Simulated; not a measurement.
in.yaml

```yaml
crystal:
  periodic: [false, false, false]
  atoms:
    - {symbol: N, position_ang: [0.002337, -0.304819, 2.432908]}
    - {symbol: Ga, position_ang: [0.001504, -0.339560, 0.662376]}
    - {symbol: P, position_ang: [0.049468, -0.360441, -1.551960]}
    - {symbol: H, position_ang: [-0.053309, 1.004820, -1.543325]}
basis:
  gaussian: {orbitals: cc-pVDZ}
magnetization: {spin_polarized: false}
correlation: {method: bccd_t, electrons: valence, diis_vectors: 12}
scf: {lower_state_search: full}
```

```sh
$ dft run in.yaml --threads 1 --pin off --events-out ev --progress --plain --max-ram 2393MiB
```

(1) Roughly how long does this take on 1 thread of Arm Neoverse V1, shared host, and how much host memory?

```
697 factors; integrals over basis functions are off by at most 1.2e-3 eV
mean field evaluation 1: about -63079.2921 eV, gradient 6.7e1 eV
mean field evaluation 2: about -63079.3007 eV, gradient 6.7e1 eV
mean field evaluation 4: about -63093.6842 eV, gradient 1.7e1 eV
mean field evaluation 8: about -63097.4296 eV, gradient 6.7e0 eV
mean field evaluation 16: about -63097.7978 eV, gradient 1.1e-6 eV
mean field evaluation 32: about -63097.7907 eV, gradient 5.6e-1 eV
mean field evaluation 64: about -63088.6877 eV, gradient 1.2e1 eV
mean field evaluation 96: about -63097.7359 eV, gradient 3.5e0 eV
mean field evaluation 128: about -63097.3093 eV, gradient 1.8e-3 eV
mean field evaluation 160: about -63097.3093 eV, gradient 3.9e-3 eV
...
mean field -63097.79782499 eV, -2318.8013008449 hartree, gradient 1.9e-6 eV, S^2 0.000000; 8 other end points of the search recorded, 0 dependent functions left out; unrestricted orbitals would lower it
...
determinant -63097.79782499 eV, -2318.8013008449 hartree, with singles and doubles -63108.13114507 eV, -2319.1810433538 hartree
determinant -63097.30928284 eV, -2318.7833472522 hartree, with singles and doubles -63106.71137923 eV, -2319.1288679215 hartree
unrestricted determinant -63099.57813130 eV, -2318.8667258950 hartree, S^2 1.5485
15 core orbitals not correlated: weight in the atoms' cores, before any rotation towards them, 1.000 or more for the frozen orbitals, at most 0.000 for the correlated occupied ones
reference -63097.79782499 eV, -2318.8013008449 hartree; 12, 12 occupied and 37, 37 virtual orbitals, 697 factors
second order -8.62894001 eV of doubles, -0.00000000 eV of singles
...
cycle   7  -10.26218918 eV  change    5.2e-3 eV  update   9.1e-3
cycle   8  -10.24806628 eV  change    1.4e-2 eV  update   5.5e-3
cycle   9  -10.24135194 eV  change    6.7e-3 eV  update   3.4e-3
cycle  10  -10.23601468 eV  change    5.3e-3 eV  update   1.3e-3
cycle  11  -10.23517178 eV  change    8.4e-4 eV  update   5.3e-4
cycle  12  -10.23530286 eV  change   -1.3e-4 eV  update   2.6e-4
cycle  13  -10.23556414 eV  change   -2.6e-4 eV  update   1.5e-4
cycle  14  -10.23581411 eV  change   -2.5e-4 eV  update   7.0e-5
cycle  15  -10.23579844 eV  change    1.6e-5 eV  update   3.7e-5
cycle  16  -10.23579265 eV  change    5.8e-6 eV  update   2.5e-5
perturbative correction -1.27364835 eV, -0.0468057135 hartree
WARN: the results are in doubt because among natural orbitals full CI differs from the method by -0.152 eV
Total energy: -63109.30726599 eV, -2319.2242650003 hartree
In doubt: among natural orbitals full CI differs from the method by -0.152 eV
```

The singles that turn the determinant into the Brueckner one have T1 = 0.109.

Answers

(1) 31 s wall and 0.2 GiB.
